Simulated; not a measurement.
# HBC, triplet: stretch scan

Starting geometry (PBE0/def2-TZVP stationary point for this spin, not checked as a minimum):

```xyz
3

B     0.0000    0.0000    0.0901
C     0.0000    0.0000   -1.3588
H     0.0000    0.0000    1.2688
```

From there H3 moves along the line of the two atoms named below, all else staying in place; atoms are numbered as listed. Energies are in eV, counted from the starting geometry at the same level.

Basis 6-31G. Only valence electrons are correlated (noble-gas cores frozen). R marks a restricted (for open shells ROHF) determinant, U an unrestricted one. Active spaces: valence = (8e, 9o) chosen from the atoms' valence shells.

Unrestricted rows (U) aren't spin-pure: their determinants' ⟨S²⟩ exceeds S(S+1) by up to 1.01, so they mix in states of higher spin, at the starting point too. Coupled cluster chose its determinant by trial CCSD, here up to 0.31 eV above the lowest Hartree–Fock solution of its kind, and MP2 stands on that determinant too. Runs in a small pair space aren't shown, since their orbitals change along the scan. The reference follows the lowest state, whose symmetry changes from Π to Σ⁻ or Δ between 1.631 and 1.857.

Full CI is exact within this basis and frozen core; it isn't the basis-set limit. The frozen core follows each run's orbitals, which can shift R against U totals by a few meV.

```json
{"distance B1-H3 (Å)": "0.937", "full CI": "1.252", "unpaired electrons (full CI)": "2.12", "error UMP2": "-0.048", "error UCCSD(T)": "-0.003", "error UCCSDTQ": "0.000", "error CASSCF (valence space)": "0.007", "error NEVPT2 (valence space)": "0.011", "error MRCISD+Q (valence space)": "-0.001"}
{"distance B1-H3 (Å)": "1.038", "full CI": "0.359", "unpaired electrons (full CI)": "2.12", "error UMP2": "-0.032", "error UCCSD(T)": "-0.002", "error UCCSDTQ": "0.000", "error CASSCF (valence space)": "0.008", "error NEVPT2 (valence space)": "0.008", "error MRCISD+Q (valence space)": "0.000"}
{"distance B1-H3 (Å)": "1.179", "full CI": "0.000", "unpaired electrons (full CI)": "2.13", "error UMP2": "0.000", "error UCCSD(T)": "0.000", "error UCCSDTQ": "0.000", "error CASSCF (valence space)": "0.000", "error NEVPT2 (valence space)": "0.000", "error MRCISD+Q (valence space)": "0.000"}
{"distance B1-H3 (Å)": "1.325", "full CI": "0.207", "unpaired electrons (full CI)": "2.14", "error UMP2": "0.047", "error UCCSD(T)": "0.003", "error UCCSDTQ": "0.000", "error CASSCF (valence space)": "-0.015", "error NEVPT2 (valence space)": "-0.009", "error MRCISD+Q (valence space)": "0.000"}
{"distance B1-H3 (Å)": "1.415", "full CI": "0.479", "unpaired electrons (full CI)": "2.14", "error UMP2": "0.086", "error UCCSD(T)": "0.006", "error UCCSDTQ": "0.000", "error CASSCF (valence space)": "-0.026", "error NEVPT2 (valence space)": "-0.014", "error MRCISD+Q (valence space)": "0.001"}
{"distance B1-H3 (Å)": "1.631", "full CI": "1.294", "unpaired electrons (full CI)": "2.17", "error UMP2": "0.245", "error UCCSD(T)": "0.022", "error UCCSDTQ": "0.000", "error CASSCF (valence space)": "-0.048", "error NEVPT2 (valence space)": "-0.022", "error MRCISD+Q (valence space)": "0.001"}
{"distance B1-H3 (Å)": "1.857", "full CI": "2.105", "unpaired electrons (full CI)": "2.19", "error UMP2": "0.089", "error UCCSD(T)": "0.025", "error UCCSDTQ": "0.000", "error CASSCF (valence space)": "0.054", "error NEVPT2 (valence space)": "-0.002", "error MRCISD+Q (valence space)": "-0.004"}
{"distance B1-H3 (Å)": "2.209", "full CI": "2.993", "unpaired electrons (full CI)": "2.65", "error UMP2": "0.087", "error UCCSD(T)": "0.077*", "error UCCSDTQ": "0.000", "error CASSCF (valence space)": "0.045", "error NEVPT2 (valence space)": "0.001", "error MRCISD+Q (valence space)": "-0.002"}
{"distance B1-H3 (Å)": "2.539", "full CI": "3.406", "unpaired electrons (full CI)": "3.34", "error UMP2": "-0.054", "error UCCSD(T)": "0.094*", "error UCCSDTQ": "0.001", "error CASSCF (valence space)": "0.039", "error NEVPT2 (valence space)": "0.003", "error MRCISD+Q (valence space)": "-0.002"}
{"distance B1-H3 (Å)": "3.235", "full CI": "3.621", "unpaired electrons (full CI)": "3.99", "error UMP2": "-0.055", "error UCCSD(T)": "0.026*", "error UCCSDTQ": "0.002*", "error CASSCF (valence space)": "0.028", "error NEVPT2 (valence space)": "0.004", "error MRCISD+Q (valence space)": "-0.003"}
{"distance B1-H3 (Å)": "3.994", "full CI": "3.647", "unpaired electrons (full CI)": "4.08", "error UMP2": "-0.087", "error UCCSD(T)": "0.012*", "error UCCSDTQ": "0.000*", "error CASSCF (valence space)": "0.025", "error NEVPT2 (valence space)": "0.003", "error MRCISD+Q (valence space)": "-0.004"}
```

An asterisk marks runs whose energy the program itself flagged as in doubt.

Unpaired electrons are Σ n²(2−n)² over natural occupations. Errors are those of relative energies. In total energy the starting point itself misses full CI by: UMP2 1.139, UCCSD(T) 0.048, UCCSDTQ 0.001, CASSCF (valence space) 0.964, NEVPT2 (valence space) 0.279, MRCISD+Q (valence space) 0.009 eV.

Spread of the error over the points with a reference, to 3.994 Å (largest less smallest): UCCSDTQ 0.003, MRCISD+Q (valence space) 0.005, NEVPT2 (valence space) 0.032, UCCSD(T) 0.096, CASSCF (valence space) 0.102, UMP2 0.332 eV.

Going outwards, the relative energy of UMP2 first misses by more than 0.043 eV (1 kcal/mol) at 1.325 Å.

Going outwards, the relative energy of UCCSD(T) first misses by more than 0.043 eV (1 kcal/mol) at 2.209 Å.

Going outwards, the relative energy of CASSCF (valence space) first misses by more than 0.043 eV (1 kcal/mol) at 1.631 Å.

UCCSD(T) is close again at 3.994 Å (0.012 eV) but misses by 0.094 eV at 2.539 Å, where its determinant is a mixture of spins (⟨S²⟩ 2.90). MRCISD+Q (valence space) stays parallel to the reference within 0.005 eV over the points shown.

Timing: 257 timed runs behind this (inputs of 3 atoms) needed 0.15 to 50 s of wall time each (median 1.7 s), on one thread of Arm Neoverse V2. For example: PBE0/6-31G (11 runs), 0.39 to 3.5 s each; CCSD(T)/6-31G (22 runs), 0.63 to 2.4 s each; PBE/6-31G (11 runs), 0.63 to 2.3 s each; CCSDT(Q)/6-31G (22 runs), 2.6 to 7 s each; CCSDTQ/6-31G (22 runs), 21 to 50 s each. Launch command: `dft run in.yaml --threads 1 --pin off --events-out ev --progress --plain --max-ram 2393MiB`. The times give a sense of scale, and aren't a controlled comparison. The hosts were shared, and the program was a development build.
